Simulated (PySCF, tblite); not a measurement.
# C5H5N: protonation, part 2 of 4

tblite 0.8.0 and PySCF 2.14.0. Atoms count from 0. The steps go on from the part before.

## (12) Single point (C₅H₆N+): TPSSh-D3(BJ)/def2-TZVP

Geometry: PBE0-D3(BJ)/def2-SVP.

The job: settings as JSON, then the geometry in Å.

```
{"job": {"kind": "sp", "xc": "TPSSh", "basis": "def2-TZVP", "d3": "d3bj", "grid": 3}, "charge": 1, "multiplicity": 1}
C     -0.384428     1.105021     0.008382
C     -1.280718     0.051351    -0.184110
C     -0.795960    -1.243399    -0.209808
N      0.522301    -1.456687    -0.049394
C      1.415352    -0.468421     0.137984
C      0.977637     0.842848     0.171043
H     -0.749058     2.135094     0.032011
H     -2.349608     0.228385    -0.313866
H     -1.426292    -2.122725    -0.355080
H      2.460452    -0.760634     0.256413
H      1.699131     1.647237     0.323136
H      0.862705    -2.418298    -0.071228
```

Output:

```text
coarse grid: 45856 points
cycle   1  E = -248.7415397490  dE =  1.134e+00  |g| = 3.402e-01  |ddm| = 2.763e+00
cycle   2  E = -248.6496651276  dE =  9.187e-02  |g| = 6.652e-01  |ddm| = 7.873e-01
cycle   3  E = -248.7725900135  dE = -1.229e-01  |g| = 8.201e-02  |ddm| = 5.194e-01
cycle   4  E = -248.7736802989  dE = -1.090e-03  |g| = 4.622e-02  |ddm| = 7.580e-02
cycle   5  E = -248.7741908802  dE = -5.106e-04  |g| = 9.430e-03  |ddm| = 2.992e-02
cycle   6  E = -248.7742125629  dE = -2.168e-05  |g| = 2.466e-03  |ddm| = 8.110e-03
cycle   7  E = -248.7742140642  dE = -1.501e-06  |g| = 3.495e-04  |ddm| = 1.589e-03
final grid: 143344 points
cycle   8  E = -248.7742719627  dE = -1.162e-08  |g| = 5.312e-04  |ddm| = 6.074e-03
cycle   9  E = -248.7742718384  dE =  1.244e-07  |g| = 9.329e-04  |ddm| = 7.535e-04
cycle  10  E = -248.7742720198  dE = -1.815e-07  |g| = 1.055e-04  |ddm| = 4.824e-04
cycle  11  E = -248.7742720226  dE = -2.772e-09  |g| = 2.423e-05  |ddm| = 8.117e-05
converged SCF energy = -248.7742720226
```

Wall time 21 s (1 thread of Arm Neoverse V1, shared host); peak memory 0.76 GiB.

## (13) Protonation: TPSSh-D3(BJ)/def2-TZVP

This step combines the energies above: geometries from PBE0-D3(BJ)/def2-SVP, zero-point and thermal terms from GFN2-xTB.

The job: settings as JSON, then the geometry in Å.

```
{"job": {"kind": "pa", "geom": {"xc": "PBE0", "basis": "def2-SVP", "d3": "d3bj", "grid": 1}, "level": {"xc": "TPSSh", "basis": "def2-TZVP", "d3": "d3bj", "grid": 3}}, "charge": 0, "multiplicity": 1}
C     -0.393772     1.126094     0.013397
C     -1.276421     0.065066    -0.173029
C     -0.760850    -1.231395    -0.185731
N      0.530741    -1.510024    -0.029030
C      1.367000    -0.490473     0.148674
C      0.959952     0.843837     0.178316
H     -0.755395     2.157389     0.030086
H     -2.346994     0.234786    -0.306862
H     -1.430554    -2.087438    -0.330563
H      2.425966    -0.744870     0.275708
H      1.691521     1.640866     0.327897
```

Output (the driver's rows laid out field by field):

```text
protonation site by site, TPSSh-D3(BJ)/def2-TZVP // PBE0-D3(BJ)/def2-SVP

row 1
  formula                 C5H6N
  charge                  1
  multiplicity            1
  smiles                  c1cc[nH+]cc1
  kept                    yes
  pieces                  1
  point_group             C2v
  atom                    3
  element                 N
  electronic              977.6
  enthalpy                950.93
  free_energy             919.0
  share_gas               1.0
```

It took 40 s on 1 thread of Arm Neoverse V1, shared host; peak memory 0.76 GiB.

Energy given off on adding a proton (kJ/mol, gas phase, 298 K for the thermal columns):

| site | product | electronic | enthalpy | free energy |
| --- | --- | --- | --- | --- |
| N3 | c1cc[nH+]cc1 | 977.6 | 950.9 | 919.0 |

## (14) Single point (C₅H₅N): wB97M-D3(BJ)/def2-TZVP

Geometry: PBE0-D3(BJ)/def2-SVP.

Settings changed since step 13:

```diff
@@ -1,2 +1,2 @@
-{"job": {"kind": "pa", "geom": {"xc": "PBE0", "basis": "def2-SVP", "d3": "d3bj", "grid": 1}, "level": {"xc": "TPSSh", "basis": "def2-TZVP", "d3": "d3bj", "grid": 3}}, "charge": 0, "multiplicity": 1}
+{"job": {"kind": "sp", "xc": "wB97M", "basis": "def2-TZVP", "d3": "d3bj", "grid": 3}, "charge": 0, "multiplicity": 1}
 C     -0.393772     1.126094     0.013397
```

Output:

```text
coarse grid: 43384 points
cycle   1  E = -248.4214455645  dE =  1.288e+00  |g| = 3.113e-01  |ddm| = 2.699e+00
cycle   2  E = -248.4364225417  dE = -1.498e-02  |g| = 2.706e-01  |ddm| = 5.423e-01
cycle   3  E = -248.4500297603  dE = -1.361e-02  |g| = 5.172e-02  |ddm| = 2.314e-01
cycle   4  E = -248.4506429879  dE = -6.132e-04  |g| = 2.048e-02  |ddm| = 9.770e-02
cycle   5  E = -248.4507465344  dE = -1.035e-04  |g| = 6.573e-03  |ddm| = 2.922e-02
cycle   6  E = -248.4507597434  dE = -1.321e-05  |g| = 1.466e-03  |ddm| = 1.682e-02
cycle   7  E = -248.4507608026  dE = -1.059e-06  |g| = 7.591e-04  |ddm| = 6.590e-03
final grid: 133536 points
cycle   8  E = -248.4507549748  dE = -1.915e-07  |g| = 6.440e-04  |ddm| = 3.197e-03
cycle   9  E = -248.4507550142  dE = -3.934e-08  |g| = 6.224e-04  |ddm| = 1.038e-03
cycle  10  E = -248.4507550972  dE = -8.304e-08  |g| = 6.210e-05  |ddm| = 3.469e-04
cycle  11  E = -248.4507551024  dE = -5.213e-09  |g| = 5.503e-05  |ddm| = 2.383e-04
converged SCF energy = -248.4507551024
```

Run time: 20 s. Hardware: 1 thread of Arm Neoverse V1, shared host; peak memory 0.78 GiB.

## (15) Single point (C5H6N+): wB97M-D3(BJ)/def2-TZVP

Geometry: PBE0-D3(BJ)/def2-SVP.

The job: settings as JSON, then the geometry in Å.

```
{"job": {"kind": "sp", "xc": "wB97M", "basis": "def2-TZVP", "d3": "d3bj", "grid": 3}, "charge": 1, "multiplicity": 1}
C     -0.384428     1.105021     0.008382
C     -1.280718     0.051351    -0.184110
C     -0.795960    -1.243399    -0.209808
N      0.522301    -1.456687    -0.049394
C      1.415352    -0.468421     0.137984
C      0.977637     0.842848     0.171043
H     -0.749058     2.135094     0.032011
H     -2.349608     0.228385    -0.313866
H     -1.426292    -2.122725    -0.355080
H      2.460452    -0.760634     0.256413
H      1.699131     1.647237     0.323136
H      0.862705    -2.418298    -0.071228
```

Output:

```text
coarse grid: 45856 points
cycle   1  E = -248.7693712912  dE =  1.681e+00  |g| = 3.712e-01  |ddm| = 2.704e+00
cycle   2  E = -248.7890179480  dE = -1.965e-02  |g| = 3.462e-01  |ddm| = 5.890e-01
cycle   3  E = -248.8156471408  dE = -2.663e-02  |g| = 5.537e-02  |ddm| = 2.162e-01
cycle   4  E = -248.8163229340  dE = -6.758e-04  |g| = 2.199e-02  |ddm| = 6.613e-02
cycle   5  E = -248.8164353498  dE = -1.124e-04  |g| = 4.023e-03  |ddm| = 2.067e-02
cycle   6  E = -248.8164395407  dE = -4.191e-06  |g| = 8.495e-04  |ddm| = 5.479e-03
final grid: 143344 points
cycle   7  E = -248.8164434401  dE = -2.482e-07  |g| = 6.322e-04  |ddm| = 3.043e-03
cycle   8  E = -248.8164434774  dE = -3.730e-08  |g| = 5.365e-04  |ddm| = 8.262e-04
cycle   9  E = -248.8164435337  dE = -5.635e-08  |g| = 6.119e-05  |ddm| = 2.741e-04
cycle  10  E = -248.8164435354  dE = -1.735e-09  |g| = 4.484e-05  |ddm| = 1.255e-04
converged SCF energy = -248.8164435354
```

Run time: 22 s. Hardware: 1 thread of Arm Neoverse V1, shared host; peak memory 0.81 GiB.

## (16) Protonation: wB97M-D3(BJ)/def2-TZVP

This step combines the energies above: geometries from PBE0-D3(BJ)/def2-SVP, zero-point and thermal terms from GFN2-xTB.

The job: settings as JSON, then the geometry in Å.

```
{"job": {"kind": "pa", "geom": {"xc": "PBE0", "basis": "def2-SVP", "d3": "d3bj", "grid": 1}, "level": {"xc": "wB97M", "basis": "def2-TZVP", "d3": "d3bj", "grid": 3}}, "charge": 0, "multiplicity": 1}
C     -0.393772     1.126094     0.013397
C     -1.276421     0.065066    -0.173029
C     -0.760850    -1.231395    -0.185731
N      0.530741    -1.510024    -0.029030
C      1.367000    -0.490473     0.148674
C      0.959952     0.843837     0.178316
H     -0.755395     2.157389     0.030086
H     -2.346994     0.234786    -0.306862
H     -1.430554    -2.087438    -0.330563
H      2.425966    -0.744870     0.275708
H      1.691521     1.640866     0.327897
```

Output (the driver's rows laid out field by field):

```text
protonation site by site, wB97M-D3(BJ)/def2-TZVP // PBE0-D3(BJ)/def2-SVP

row 1
  formula                 C5H6N
  charge                  1
  multiplicity            1
  smiles                  c1cc[nH+]cc1
  kept                    yes
  pieces                  1
  point_group             C2v
  atom                    3
  element                 N
  electronic              960.11
  enthalpy                933.45
  free_energy             901.52
  share_gas               1.0
```

Run time: 42 s. Hardware: 1 thread of Arm Neoverse V1, shared host; peak memory 0.81 GiB.

Energy given off on adding a proton (kJ/mol, gas phase, 298 K for the thermal columns):

| site | product | electronic | enthalpy | free energy |
| --- | --- | --- | --- | --- |
| N3 | c1cc[nH+]cc1 | 960.1 | 933.5 | 901.5 |

## (17) Single point (C5H5N): BHandHLYP/def2-TZVP

Geometry: PBE0-D3(BJ)/def2-SVP.

Settings changed since step 16:

```diff
@@ -1,2 +1,2 @@
-{"job": {"kind": "pa", "geom": {"xc": "PBE0", "basis": "def2-SVP", "d3": "d3bj", "grid": 1}, "level": {"xc": "wB97M", "basis": "def2-TZVP", "d3": "d3bj", "grid": 3}}, "charge": 0, "multiplicity": 1}
+{"job": {"kind": "sp", "xc": "BHandHLYP", "basis": "def2-TZVP", "grid": 2}, "charge": 0, "multiplicity": 1}
 C     -0.393772     1.126094     0.013397
```

Output:

```text
coarse grid: 9592 points
cycle   1  E = -248.1945568567  dE =  1.180e+00  |g| = 3.116e-01  |ddm| = 2.695e+00
cycle   2  E = -248.2108737036  dE = -1.632e-02  |g| = 2.515e-01  |ddm| = 5.954e-01
cycle   3  E = -248.2230956141  dE = -1.222e-02  |g| = 7.533e-02  |ddm| = 3.026e-01
cycle   4  E = -248.2241351956  dE = -1.040e-03  |g| = 2.939e-02  |ddm| = 8.003e-02
cycle   5  E = -248.2243412877  dE = -2.061e-04  |g| = 6.749e-03  |ddm| = 2.586e-02
cycle   6  E = -248.2243542290  dE = -1.294e-05  |g| = 1.710e-03  |ddm| = 7.479e-03
cycle   7  E = -248.2243550584  dE = -8.294e-07  |g| = 6.259e-04  |ddm| = 1.884e-03
final grid: 93896 points
cycle   8  E = -248.2198057976  dE = -2.036e-05  |g| = 2.512e-03  |ddm| = 4.195e-02
cycle   9  E = -248.2198064867  dE = -6.891e-07  |g| = 1.935e-03  |ddm| = 5.145e-03
cycle  10  E = -248.2198074156  dE = -9.289e-07  |g| = 1.770e-04  |ddm| = 1.678e-03
cycle  11  E = -248.2198074216  dE = -6.047e-09  |g| = 1.098e-04  |ddm| = 3.245e-04
cycle  12  E = -248.2198074243  dE = -2.722e-09  |g| = 3.780e-05  |ddm| = 1.115e-04
converged SCF energy = -248.2198074243
```

Run time: 7.9 s. Hardware: 1 thread of Arm Neoverse V1, shared host; peak memory 0.64 GiB.

## (18) Single point (C₅H₆N+): BHandHLYP/def2-TZVP

Geometry: PBE0-D3(BJ)/def2-SVP.

The job: settings as JSON, then the geometry in Å.

```
{"job": {"kind": "sp", "xc": "BHandHLYP", "basis": "def2-TZVP", "grid": 2}, "charge": 1, "multiplicity": 1}
C     -0.384428     1.105021     0.008382
C     -1.280718     0.051351    -0.184110
C     -0.795960    -1.243399    -0.209808
N      0.522301    -1.456687    -0.049394
C      1.415352    -0.468421     0.137984
C      0.977637     0.842848     0.171043
H     -0.749058     2.135094     0.032011
H     -2.349608     0.228385    -0.313866
H     -1.426292    -2.122725    -0.355080
H      2.460452    -0.760634     0.256413
H      1.699131     1.647237     0.323136
H      0.862705    -2.418298    -0.071228
```

Output:

```text
coarse grid: 10216 points
cycle   1  E = -248.5525826906  dE =  1.548e+00  |g| = 3.601e-01  |ddm| = 2.697e+00
cycle   2  E = -248.5581202131  dE = -5.538e-03  |g| = 3.916e-01  |ddm| = 5.930e-01
cycle   3  E = -248.5951782575  dE = -3.706e-02  |g| = 6.396e-02  |ddm| = 2.757e-01
cycle   4  E = -248.5960990220  dE = -9.208e-04  |g| = 2.389e-02  |ddm| = 6.328e-02
cycle   5  E = -248.5962291581  dE = -1.301e-04  |g| = 3.794e-03  |ddm| = 1.640e-02
cycle   6  E = -248.5962330095  dE = -3.851e-06  |g| = 1.090e-03  |ddm| = 3.625e-03
final grid: 99264 points
cycle   7  E = -248.5907127652  dE = -2.476e-05  |g| = 3.126e-03  |ddm| = 4.628e-02
cycle   8  E = -248.5907134454  dE = -6.802e-07  |g| = 2.784e-03  |ddm| = 4.260e-03
cycle   9  E = -248.5907151688  dE = -1.723e-06  |g| = 4.778e-04  |ddm| = 1.667e-03
cycle  10  E = -248.5907152192  dE = -5.037e-08  |g| = 2.462e-04  |ddm| = 4.506e-04
cycle  11  E = -248.5907152349  dE = -1.568e-08  |g| = 4.277e-05  |ddm| = 1.976e-04
cycle  12  E = -248.5907152356  dE = -6.615e-10  |g| = 1.226e-05  |ddm| = 4.835e-05
converged SCF energy = -248.5907152356
```

Wall time 9.5 s (1 thread of Arm Neoverse V1, shared host); peak memory 0.67 GiB.

## (19) Protonation: BHandHLYP/def2-TZVP

This step combines the energies above: geometries from PBE0-D3(BJ)/def2-SVP, zero-point and thermal terms from GFN2-xTB.

The job: settings as JSON, then the geometry in Å.

```
{"job": {"kind": "pa", "geom": {"xc": "PBE0", "basis": "def2-SVP", "d3": "d3bj", "grid": 1}, "level": {"xc": "BHandHLYP", "basis": "def2-TZVP"}}, "charge": 0, "multiplicity": 1}
C     -0.393772     1.126094     0.013397
C     -1.276421     0.065066    -0.173029
C     -0.760850    -1.231395    -0.185731
N      0.530741    -1.510024    -0.029030
C      1.367000    -0.490473     0.148674
C      0.959952     0.843837     0.178316
H     -0.755395     2.157389     0.030086
H     -2.346994     0.234786    -0.306862
H     -1.430554    -2.087438    -0.330563
H      2.425966    -0.744870     0.275708
H      1.691521     1.640866     0.327897
```

Output (the driver's rows laid out field by field):

```text
protonation site by site, BHandHLYP/def2-TZVP // PBE0-D3(BJ)/def2-SVP

row 1
  formula                 C5H6N
  charge                  1
  multiplicity            1
  smiles                  c1cc[nH+]cc1
  kept                    yes
  pieces                  1
  point_group             C2v
  atom                    3
  element                 N
  electronic              973.82
  enthalpy                947.15
  free_energy             915.22
  share_gas               1.0
```

It took 17 s on 1 thread of Arm Neoverse V1, shared host; peak memory 0.67 GiB.

Energy given off on adding a proton (kJ/mol, gas phase, 298 K for the thermal columns):

| site | product | electronic | enthalpy | free energy |
| --- | --- | --- | --- | --- |
| N3 | c1cc[nH+]cc1 | 973.8 | 947.1 | 915.2 |

## (20) Single point (C₅H₅N): HF/def2-TZVP

Geometry: PBE0-D3(BJ)/def2-SVP.

Settings changed since step 19:

```diff
@@ -1,2 +1,2 @@
-{"job": {"kind": "pa", "geom": {"xc": "PBE0", "basis": "def2-SVP", "d3": "d3bj", "grid": 1}, "level": {"xc": "BHandHLYP", "basis": "def2-TZVP"}}, "charge": 0, "multiplicity": 1}
+{"job": {"kind": "sp", "xc": "HF", "basis": "def2-TZVP", "grid": 2}, "charge": 0, "multiplicity": 1}
 C     -0.393772     1.126094     0.013397
```

Output:

```text
final grid: 93896 points
cycle   1  E = -246.7057049883  dE =  1.669e+00  |g| = 4.648e-01  |ddm| = 2.674e+00
cycle   2  E = -246.7724348525  dE = -6.673e-02  |g| = 1.819e-01  |ddm| = 5.470e-01
cycle   3  E = -246.7798188002  dE = -7.384e-03  |g| = 8.128e-02  |ddm| = 1.878e-01
cycle   4  E = -246.7815699362  dE = -1.751e-03  |g| = 1.856e-02  |ddm| = 9.580e-02
cycle   5  E = -246.7816661592  dE = -9.622e-05  |g| = 4.766e-03  |ddm| = 2.292e-02
cycle   6  E = -246.7816774892  dE = -1.133e-05  |g| = 2.059e-03  |ddm| = 7.431e-03
cycle   7  E = -246.7816801686  dE = -2.679e-06  |g| = 7.542e-04  |ddm| = 3.814e-03
cycle   8  E = -246.7816805804  dE = -4.118e-07  |g| = 3.366e-04  |ddm| = 1.345e-03
cycle   9  E = -246.7816806868  dE = -1.064e-07  |g| = 1.358e-04  |ddm| = 8.233e-04
cycle  10  E = -246.7816807149  dE = -2.804e-08  |g| = 4.465e-05  |ddm| = 5.247e-04
cycle  11  E = -246.7816807178  dE = -2.912e-09  |g| = 1.492e-05  |ddm| = 1.459e-04
converged SCF energy = -246.7816807178
```

It took 3 s on 1 thread of Arm Neoverse V1, shared host; peak memory 0.64 GiB.

## (21) Single point (C₅H₆N+): HF/def2-TZVP

Geometry: PBE0-D3(BJ)/def2-SVP.

The job: settings as JSON, then the geometry in Å.

```
{"job": {"kind": "sp", "xc": "HF", "basis": "def2-TZVP", "grid": 2}, "charge": 1, "multiplicity": 1}
C     -0.384428     1.105021     0.008382
C     -1.280718     0.051351    -0.184110
C     -0.795960    -1.243399    -0.209808
N      0.522301    -1.456687    -0.049394
C      1.415352    -0.468421     0.137984
C      0.977637     0.842848     0.171043
H     -0.749058     2.135094     0.032011
H     -2.349608     0.228385    -0.313866
H     -1.426292    -2.122725    -0.355080
H      2.460452    -0.760634     0.256413
H      1.699131     1.647237     0.323136
H      0.862705    -2.418298    -0.071228
```

Output:

```text
final grid: 99264 points
cycle   1  E = -247.0361939495  dE =  2.100e+00  |g| = 5.850e-01  |ddm| = 2.647e+00
cycle   2  E = -247.1354715791  dE = -9.928e-02  |g| = 2.934e-01  |ddm| = 6.403e-01
cycle   3  E = -247.1540263311  dE = -1.855e-02  |g| = 8.541e-02  |ddm| = 2.075e-01
cycle   4  E = -247.1561509984  dE = -2.125e-03  |g| = 2.409e-02  |ddm| = 8.920e-02
cycle   5  E = -247.1563152470  dE = -1.642e-04  |g| = 5.133e-03  |ddm| = 2.288e-02
cycle   6  E = -247.1563343961  dE = -1.915e-05  |g| = 2.689e-03  |ddm| = 7.608e-03
cycle   7  E = -247.1563429296  dE = -8.533e-06  |g| = 1.244e-03  |ddm| = 5.553e-03
cycle   8  E = -247.1563449761  dE = -2.047e-06  |g| = 4.220e-04  |ddm| = 3.082e-03
cycle   9  E = -247.1563451625  dE = -1.863e-07  |g| = 1.244e-04  |ddm| = 9.873e-04
cycle  10  E = -247.1563451729  dE = -1.047e-08  |g| = 3.660e-05  |ddm| = 2.772e-04
cycle  11  E = -247.1563451738  dE = -8.963e-10  |g| = 1.142e-05  |ddm| = 9.740e-05
converged SCF energy = -247.1563451738
```

Wall time 3.3 s (1 thread of Arm Neoverse V1, shared host); peak memory 0.66 GiB.

## (22) Protonation: HF/def2-TZVP

This step combines the energies above: geometries from PBE0-D3(BJ)/def2-SVP, zero-point and thermal terms from GFN2-xTB.

The job: settings as JSON, then the geometry in Å.

```
{"job": {"kind": "pa", "geom": {"xc": "PBE0", "basis": "def2-SVP", "d3": "d3bj", "grid": 1}, "level": {"xc": "HF", "basis": "def2-TZVP"}}, "charge": 0, "multiplicity": 1}
C     -0.393772     1.126094     0.013397
C     -1.276421     0.065066    -0.173029
C     -0.760850    -1.231395    -0.185731
N      0.530741    -1.510024    -0.029030
C      1.367000    -0.490473     0.148674
C      0.959952     0.843837     0.178316
H     -0.755395     2.157389     0.030086
H     -2.346994     0.234786    -0.306862
H     -1.430554    -2.087438    -0.330563
H      2.425966    -0.744870     0.275708
H      1.691521     1.640866     0.327897
```

Output (the driver's rows laid out field by field):

```text
protonation site by site, HF/def2-TZVP // PBE0-D3(BJ)/def2-SVP

row 1
  formula                 C5H6N
  charge                  1
  multiplicity            1
  smiles                  c1cc[nH+]cc1
  kept                    yes
  pieces                  1
  point_group             C2v
  atom                    3
  element                 N
  electronic              983.68
  enthalpy                957.02
  free_energy             925.08
  share_gas               1.0
```

Wall time 6.4 s (1 thread of Arm Neoverse V1, shared host); peak memory 0.66 GiB.

Energy given off on adding a proton (kJ/mol, gas phase, 298 K for the thermal columns):

| site | product | electronic | enthalpy | free energy |
| --- | --- | --- | --- | --- |
| N3 | c1cc[nH+]cc1 | 983.7 | 957.0 | 925.1 |

## (23) Single point (C5H5N): PBE0-D3(BJ)/def2-SVP

Geometry: PBE0-D3(BJ)/def2-SVP.

Settings changed since step 22:

```diff
@@ -1,2 +1,2 @@
-{"job": {"kind": "pa", "geom": {"xc": "PBE0", "basis": "def2-SVP", "d3": "d3bj", "grid": 1}, "level": {"xc": "HF", "basis": "def2-TZVP"}}, "charge": 0, "multiplicity": 1}
+{"job": {"kind": "sp", "xc": "PBE0", "basis": "def2-SVP", "d3": "d3bj", "grid": 2}, "charge": 0, "multiplicity": 1}
 C     -0.393772     1.126094     0.013397
```

Output:

```text
coarse grid: 9592 points
cycle   1  E = -247.7638965530  dE =  9.216e-01  |g| = 2.779e-01  |ddm| = 3.738e+00
cycle   2  E = -247.7619624105  dE =  1.934e-03  |g| = 3.183e-01  |ddm| = 7.192e-01
cycle   3  E = -247.7852142633  dE = -2.325e-02  |g| = 6.442e-02  |ddm| = 3.532e-01
cycle   4  E = -247.7858947643  dE = -6.805e-04  |g| = 3.155e-02  |ddm| = 7.197e-02
cycle   5  E = -247.7861312985  dE = -2.365e-04  |g| = 8.784e-03  |ddm| = 4.067e-02
cycle   6  E = -247.7861521251  dE = -2.083e-05  |g| = 2.808e-03  |ddm| = 1.283e-02
cycle   7  E = -247.7861541648  dE = -2.040e-06  |g| = 2.942e-04  |ddm| = 2.872e-03
final grid: 93896 points
cycle   8  E = -247.8192025582  dE = -2.015e-05  |g| = 5.497e-03  |ddm| = 2.257e-02
cycle   9  E = -247.8192024206  dE =  1.376e-07  |g| = 5.750e-03  |ddm| = 1.222e-02
cycle  10  E = -247.8192108364  dE = -8.416e-06  |g| = 9.538e-04  |ddm| = 6.317e-03
cycle  11  E = -247.8192110480  dE = -2.116e-07  |g| = 2.477e-04  |ddm| = 1.099e-03
cycle  12  E = -247.8192110624  dE = -1.440e-08  |g| = 5.892e-05  |ddm| = 2.863e-04
cycle  13  E = -247.8192110631  dE = -6.943e-10  |g| = 2.348e-05  |ddm| = 7.438e-05
converged SCF energy = -247.8192110631
```

Run time: 3 s. Hardware: 1 thread of Arm Neoverse V1, shared host; peak memory 0.54 GiB.

## (24) Single point (C5H6N+): PBE0-D3(BJ)/def2-SVP

Geometry: PBE0-D3(BJ)/def2-SVP.

The job: settings as JSON, then the geometry in Å.

```
{"job": {"kind": "sp", "xc": "PBE0", "basis": "def2-SVP", "d3": "d3bj", "grid": 2}, "charge": 1, "multiplicity": 1}
C     -0.384428     1.105021     0.008382
C     -1.280718     0.051351    -0.184110
C     -0.795960    -1.243399    -0.209808
N      0.522301    -1.456687    -0.049394
C      1.415352    -0.468421     0.137984
C      0.977637     0.842848     0.171043
H     -0.749058     2.135094     0.032011
H     -2.349608     0.228385    -0.313866
H     -1.426292    -2.122725    -0.355080
H      2.460452    -0.760634     0.256413
H      1.699131     1.647237     0.323136
H      0.862705    -2.418298    -0.071228
```

Output:

```text
coarse grid: 10216 points
cycle   1  E = -248.1297058823  dE =  1.255e+00  |g| = 3.037e-01  |ddm| = 3.788e+00
cycle   2  E = -248.0805657249  dE =  4.914e-02  |g| = 5.367e-01  |ddm| = 8.960e-01
cycle   3  E = -248.1589727985  dE = -7.841e-02  |g| = 3.755e-02  |ddm| = 5.204e-01
cycle   4  E = -248.1591011203  dE = -1.283e-04  |g| = 3.011e-02  |ddm| = 6.135e-02
cycle   5  E = -248.1593243736  dE = -2.233e-04  |g| = 3.806e-03  |ddm| = 2.839e-02
cycle   6  E = -248.1593286579  dE = -4.284e-06  |g| = 7.738e-04  |ddm| = 5.613e-03
final grid: 99264 points
cycle   7  E = -248.1910114786  dE = -2.330e-05  |g| = 5.774e-03  |ddm| = 2.470e-02
cycle   8  E = -248.1910111525  dE =  3.261e-07  |g| = 6.139e-03  |ddm| = 1.086e-02
cycle   9  E = -248.1910202141  dE = -9.062e-06  |g| = 1.174e-03  |ddm| = 5.610e-03
cycle  10  E = -248.1910205586  dE = -3.445e-07  |g| = 2.517e-04  |ddm| = 1.247e-03
cycle  11  E = -248.1910205743  dE = -1.574e-08  |g| = 5.665e-05  |ddm| = 2.901e-04
cycle  12  E = -248.1910205749  dE = -5.565e-10  |g| = 2.531e-05  |ddm| = 6.583e-05
converged SCF energy = -248.1910205749
```

Run time: 3.4 s. Hardware: 1 thread of Arm Neoverse V1, shared host; peak memory 0.55 GiB.

(Part 2 of 4 ends here.)
